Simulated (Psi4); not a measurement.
# B3LYP/6-311+G(d,p) (sweep point 4) run of C2H2Cl2 (trans-1,2-dichloroethylene)

Aim: the vertical ionisation energy of C2H2Cl2 (trans-1,2-dichloroethylene) at B3LYP/6-311+G** (sweep point 4), from 2 runs. 

The results are computed with Psi4 1.11.

4 further runs of the same task are left out: 4 set aside as unsound or not needed.

## 1. Starting point

C2H2Cl2: 6 atoms, total charge 0, spin state singlet. As SMILES, `Cl/C=C/Cl`. The coordinates come from a PBE0-D4/def2-TZVP relaxation.

Bond lengths: Cl1–C2 1.714 Å, C2–C3 1.322 Å, C3–Cl4 1.714 Å, C2–H5 1.082 Å, C3–H6 1.082 Å. Angles: Cl1–C2–C3 121.7°, C2–C3–Cl4 121.7°, Cl1–C2–H5 114.9°, C3–C2–H5 123.4°, C2–C3–H6 123.4°, Cl4–C3–H6 114.9°.

## 2. A single-point energy at B3LYP/6-311+G(d,p) (sweep point 4)

Input file calc.in:

```
memory 1.6 GB

molecule m {
  0 1
  Cl     3.26213972    -0.50595527     2.32457100
  C      1.15940367    -0.44436910    -0.13796890
  C     -1.15942257     0.44435020     0.13793111
  Cl    -3.26219641     0.50595527    -2.32451431
  H      1.87855784    -1.18102214    -1.90376679
  H     -1.87848225     1.18100324     1.90376679
  units au
  symmetry c1
}

set {
  basis                6-311+G**
  puream               true
  scf_type             pk
  dft_radial_points    50
  dft_spherical_points 194
}

e = energy('b3lyp')
```

Command:

```bash
$ psi4 -i calc.in -o calc.out -n 1
```

calc.out:

```text
[...]
  Running in c1 symmetry.
[...]
  Nuclear repulsion =  176.654995028988395
[...]
  Multiplicity = 1
[...]
  Nalpha       = 24
  Nbeta        = 24
[...]
    Number of basis functions: 116
[...]
   @RKS iter   1:  -997.56729672935194    1.06159e-01   6.58760e-03 DIIS/ADIIS
[...]
   @RKS iter   8:  -997.85850114531377   -1.00880e-08   1.89435e-07 DIIS
[...]
    Orbital Energies [Eh]
    ---------------------
    Doubly Occupied:
       1A   -101.573452     2A   -101.573451     3A    -10.250345
       4A    -10.249435     5A     -9.488232     6A     -9.488217
       7A     -7.252876     8A     -7.252875     9A     -7.243061
      10A     -7.243060    11A     -7.242629    12A     -7.242628
      13A     -0.916713    14A     -0.880773    15A     -0.744881
      16A     -0.605093    17A     -0.503987    18A     -0.494425
      19A     -0.421459    20A     -0.407890    21A     -0.361628
      22A     -0.336269    23A     -0.331910    24A     -0.264588
[...]
  @RKS Final Energy:  -997.85850114531377
   => Energetics <=
    Nuclear Repulsion Energy =            176.6549950289883952
    One-Electron Energy =               -1725.2192941943726510
    Two-Electron Energy =                 605.5763096971326149
    DFT Exchange-Correlation Energy =     -54.8705116770620975
    Empirical Dispersion Energy =           0.0000000000000000
    VV10 Nonlocal Energy =                  0.0000000000000000
    Total Energy =                       -997.8585011453137668
[...]
 Multipole Moments:
 ------------------------------------------------------------------------------------
     Multipole            Electronic (a.u.)      Nuclear  (a.u.)        Total (a.u.)
 ------------------------------------------------------------------------------------
 L = 1.  Multiply by 2.5417464519 to convert [e a0] to [Debye]
 Dipole X            :         -0.0001140            0.0000655           -0.0000486
 Dipole Y            :          0.0000226           -0.0000093            0.0000133
 Dipole Z            :         -0.0000025           -0.0000278           -0.0000303
 Magnitude           :                                                    0.0000588
[...]
```

It took 5.4 s on 1 thread of Intel Xeon 6975P-C (Granite Rapids), shared host; peak memory 0.61 GiB.

## 3. The doublet cation at the same level

Input file c2h2cl2.in:

```
memory 1600 MB

molecule {
  1 2
  Cl     3.26213972    -0.50595527     2.32457100
  C      1.15940367    -0.44436910    -0.13796890
  C     -1.15942257     0.44435020     0.13793111
  Cl    -3.26219641     0.50595527    -2.32451431
  H      1.87855784    -1.18102214    -1.90376679
  H     -1.87848225     1.18100324     1.90376679
  units au
  symmetry c1
}

set basis 6-311+G**
set reference uks
set puream true
set scf_type pk
set dft_radial_points 50
set dft_spherical_points 194
set maxiter 100

e, wfn = energy("b3lyp", return_wfn=True)
```

Command:

```bash
$ psi4 -n 1 c2h2cl2.in c2h2cl2.out
```

c2h2cl2.out:

```text
[...]
  Running in c1 symmetry.
[...]
  Nuclear repulsion =  176.654995028988395
[...]
  Multiplicity = 2
[...]
  Nalpha       = 24
  Nbeta        = 23
[...]
    Number of basis functions: 116
[...]
   @UKS iter   1:  -997.25320488701959    4.20251e-01   6.09226e-03 DIIS/ADIIS
[...]
   @UKS iter   8:  -997.50673767167336   -5.89830e-07   8.93708e-07 DIIS
[...]
   @S^2 Observed:                7.524890038E-01
[...]
    Orbital Energies [Eh]
    ---------------------
    Alpha Occupied:
       1A   -101.831143     2A   -101.831111     3A    -10.522410
       4A    -10.521478     5A     -9.742741     6A     -9.742711
       7A     -7.506558     8A     -7.506531     9A     -7.502750
      10A     -7.502723    11A     -7.494851    12A     -7.494824
      13A     -1.171829    14A     -1.127140    15A     -1.007558
      16A     -0.847630    17A     -0.748656    18A     -0.741579
      19A     -0.666059    20A     -0.659648    21A     -0.608694
      22A     -0.567564    23A     -0.563983    24A     -0.524904
    Alpha Virtual:
      25A     -0.286478    26A     -0.235398    27A     -0.184162
[...]
  @UKS Final Energy:  -997.50673767167336
   => Energetics <=
    Nuclear Repulsion Energy =            176.6549950289883952
    One-Electron Energy =               -1713.2838607420080734
    Two-Electron Energy =                 593.7149772518858981
    DFT Exchange-Correlation Energy =     -54.5928492105395975
    Empirical Dispersion Energy =           0.0000000000000000
    VV10 Nonlocal Energy =                  0.0000000000000000
    Total Energy =                       -997.5067376716733634
[...]
 Multipole Moments:
 ------------------------------------------------------------------------------------
     Multipole            Electronic (a.u.)      Nuclear  (a.u.)        Total (a.u.)
 ------------------------------------------------------------------------------------
 L = 1.  Multiply by 2.5417464519 to convert [e a0] to [Debye]
 Dipole X            :          0.0000839            0.0000655            0.0001494
 Dipole Y            :          0.0000004           -0.0000093           -0.0000089
 Dipole Z            :          0.0001628           -0.0000278            0.0001349
 Magnitude           :                                                    0.0002015
[...]
```

Wall time 7.2 s (1 thread of Intel Xeon 6975P-C (Granite Rapids), shared host); peak memory 0.61 GiB.

## 4. What came out

At B3LYP/6-311+G** (sweep point 4):

| quantity | value |
| --- | --- |
| singlet C2H2Cl2: total energy | -997.85850 Eh |
| singlet C2H2Cl2: dipole moment | 0.00 D |
| singlet C2H2Cl2: HOMO energy | -7.20 eV |
| singlet C2H2Cl2: LUMO energy | -0.93 eV |
| singlet C2H2Cl2: HOMO–LUMO gap | 6.27 eV |
| doublet cation: total energy | -997.50674 Eh |
| doublet cation: HOMO energy (highest over α and β) | -14.28 eV |
| doublet cation: LUMO energy (lowest over α and β) | -11.97 eV |
| doublet cation: ⟨S²⟩ | 0.752 |
| vertical ionisation energy (to the doublet cation) | 9.572 eV |

In words: Removing an electron at fixed nuclei costs 9.57 eV (221 kcal/mol). The negative HOMO energy of the first species, 7.20 eV, lies 2.37 eV below that difference.
